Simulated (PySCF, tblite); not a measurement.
Compound: C4H7P.
Numbering: `[CH3:1][CH2:2][C:3]1=[CH:4][PH:5]1` (hydrogens: H6, H7, H8 on C1; H9, H10 on C2; H11 on C4; H12 on P5)

Structure optimised with GFN2-xTB, isolated species.

**Question.** Give the optimised bond lengths and angles.

**Answer.** 
```
               bond  length (bohr)   order
              C1–C2          2.885  single
              C2–C3          2.777  single
              C3=C4          2.469  double
              C4–P5          3.477  single
              C3–P5          3.489  single
C1–H6, C1–H7, C1–H8          2.055  single
      C2–H9, C2–H10          2.068  single
             C4–H11          2.014  single
             P5–H12          2.688  single
```

Bonds in one row agree within 0.02 bohr and their mean is given. Orders are formal, as drawn. A selection of angles:
```
    angle  degrees
 C2–C1–H6    110.2
 H6–C1–H7    108.7
 H7–C1–H8    108.4
 C1–C2–C3    111.5
 C1–C2–H9    110.3
 C3–C2–H9    108.6
H9–C2–H10    107.1
 C2–C3–C4    147.6
 C2–C3–P5    143.4
 C4–C3–P5     69.0
 C3–C4–P5     69.5
C3–C4–H11    146.5
P5–C4–H11    143.9
C4–P5–H12     98.3
 C3–P5–C4     41.5
C3–P5–H12     97.8
```

Dihedral angles: C1–C2–C3–C4 -2° (synperiplanar); C2–C3–C4–P5 -178° (antiperiplanar); C2–C3–P5–C4 178° (antiperiplanar). The mirror-image conformer, all signs reversed, is as good.

The 5 heavy atoms lie in one plane (0.006 Å rms). P5 (phosphine phosphorus) is pyramidal (angles 98.3°, 97.8° and 41.5°, sum 237.6°, 1.01 Å off the plane of its three neighbours). The 3-membered ring C3–C4–P5 has internal angles of 41.5° to 69.5°. The C–C distances run from 1.306 Å (C3=C4, drawn double) to 1.527 Å (C1–C2, drawn single), a spread of 0.221 Å.

Its GFN2-xTB frequencies are all real (lowest 56 cm⁻¹). The numbers are those of one conformer.

All values are computed, not measured.

Time and hardware: one of the runs behind this, the PBE0/pcSseg-1 NMR shielding run (12 atoms in its input), took 10 s on one thread (processor not recorded).
